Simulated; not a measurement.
# Molecular dynamics of C2H7B

input.yaml

```yaml
crystal:
  periodic: [false, false, false]
  atoms:
    - { symbol: B, position_ang: [0.06043, 0.033426, 0.032954] }
    - { symbol: C, position_ang: [0.000706, 0.030047, 1.60014] }
    - { symbol: H, position_ang: [-0.793082, -0.626466, 1.983446] }
    - { symbol: H, position_ang: [0.946841, -0.22309, 2.0926] }
    - { symbol: H, position_ang: [-0.282536, 1.046447, 1.929357] }
    - { symbol: C, position_ang: [1.38834, -0.04938, -0.797231] }
    - { symbol: H, position_ang: [1.432668, -1.051292, -1.261748] }
    - { symbol: H, position_ang: [1.396504, 0.656876, -1.638986] }
    - { symbol: H, position_ang: [2.303908, 0.080546, -0.208616] }
    - { symbol: H, position_ang: [-0.97918, 0.102785, -0.571215] }
basis:
  gaussian: { orbitals: "6-31G" }
hamiltonian:
  xc: b3lyp
  dispersion: d4
md:
  timestep: 0.5
  n_steps: 500
  ensemble: nve
  temperature: 300.0
  initial_velocities: maxwell_boltzmann
  seed: 789788
```

Run as:

```bash
$ dft run input.yaml --threads 1 --pin off --max-ram 2048MiB --backend cpu --events-out ev --progress --plain --runs-dir out
```

It starts from a relaxed structure.

Output, in part (step lines, the closing report, with atoms numbered from 0):

```
md step     0: t =     0.00 fs  T =   300.0 K  F+E_penalty+E_count = -2864.42315916 eV  E_kin = 0.310224 eV  conserved = -2864.11293517 eV  (22 SCF iters)
[... lines left out ...]
Total energy: -2864.28108089 eV, -105.2603882432 hartree
Atom 0 at     0.047792    -0.022100     0.021808 Å, force    -0.351530     0.515709    -0.287910 eV/Å
Atom 1 at     0.013213     0.074140     1.615446 Å, force    -0.745553    -0.989928    -0.579832 eV/Å
Atom 2 at    -0.753121    -0.637531     2.006385 Å, force     0.231842     0.248929    -0.168762 eV/Å
Atom 3 at     0.954901    -0.191890     2.094086 Å, force     0.257443     0.203968     0.081337 eV/Å
Atom 4 at    -0.339141     1.049837     1.965581 Å, force     0.113183     0.234025    -0.052717 eV/Å
Atom 5 at     1.386034    -0.058256    -0.811743 Å, force     0.282341    -1.209196     1.064893 eV/Å
Atom 6 at     1.500776    -0.894740    -1.544795 Å, force    -0.322541     0.581796     0.305476 eV/Å
Atom 7 at     1.428508     0.883909    -1.350352 Å, force     0.258053     0.351545    -0.337749 eV/Å
Atom 8 at     2.217431    -0.147406    -0.083782 Å, force     0.103197     0.250602    -0.584671 eV/Å
Atom 9 at    -0.970246     0.099469    -0.652218 Å, force     0.173566    -0.187449     0.559935 eV/Å
Dipole moment:     0.061878    -0.001648     0.060838 e Å
```

The steps, from the saved trajectory:

| time (fs) | T (K) | potential energy less start (eV) | conserved less start (meV/atom) |
| --- | --- | --- | --- |
| 0 | 300 | 0.000 | 0.00 |
| 8 | 68 | 0.241 | 0.19 |
| 16 | 159 | 0.147 | 0.07 |
| 24 | 154 | 0.153 | 0.15 |
| 32 | 186 | 0.119 | 0.05 |
| 40 | 94 | 0.214 | 0.11 |
| 48 | 200 | 0.104 | 0.12 |
| 56 | 122 | 0.186 | 0.11 |
| 64 | 150 | 0.157 | 0.11 |
| 72 | 173 | 0.132 | 0.06 |
| 80 | 120 | 0.188 | 0.14 |
| 88 | 124 | 0.183 | 0.09 |
| 96 | 211 | 0.093 | 0.12 |
| 104 | 122 | 0.185 | 0.08 |
| 112 | 114 | 0.194 | 0.12 |
| 120 | 209 | 0.094 | 0.06 |
| 128 | 111 | 0.197 | 0.15 |
| 136 | 131 | 0.175 | 0.08 |
| 144 | 186 | 0.119 | 0.14 |
| 152 | 163 | 0.143 | 0.05 |
| 160 | 96 | 0.213 | 0.15 |
| 168 | 216 | 0.087 | 0.05 |
| 176 | 117 | 0.191 | 0.15 |
| 184 | 145 | 0.161 | 0.09 |
| 192 | 168 | 0.137 | 0.11 |
| 200 | 165 | 0.140 | 0.08 |
| 208 | 128 | 0.178 | 0.08 |
| 216 | 161 | 0.145 | 0.13 |
| 224 | 159 | 0.147 | 0.08 |
| 232 | 116 | 0.192 | 0.15 |
| 240 | 189 | 0.115 | 0.04 |
| 248 | 132 | 0.175 | 0.16 |

The run went to its last step. The conserved energy stayed within 0.2 meV per atom of its start (net change 0.06 meV per atom), so the integration is sound. Over the second half the temperature averaged 0.50 of the 300 K drawn at the start: a run that starts near a minimum puts about half its kinetic energy into the potential. A run of 0.25 ps of so small a system gives no equilibrium averages. Limits of this set-up: no polarisation functions.

The same pairs are bonded in the first frame and the last. Pairs count as bonded within 1.25 times the sum of covalent radii (0.12 Å more for H–H).

Last frame:

```xyz
10
Properties=species:S:1:pos:R:3
B 0.048 -0.022 0.022
C 0.013 0.074 1.615
H -0.753 -0.637 2.006
H 0.955 -0.192 2.094
H -0.339 1.050 1.966
C 1.386 -0.058 -0.812
H 1.501 -0.895 -1.545
H 1.429 0.884 -1.350
H 2.217 -0.147 -0.084
H -0.970 0.100 -0.652
```

The run took 12 min on 1 thread of Arm Neoverse V1 (shared host), peak memory 0.078 GiB.
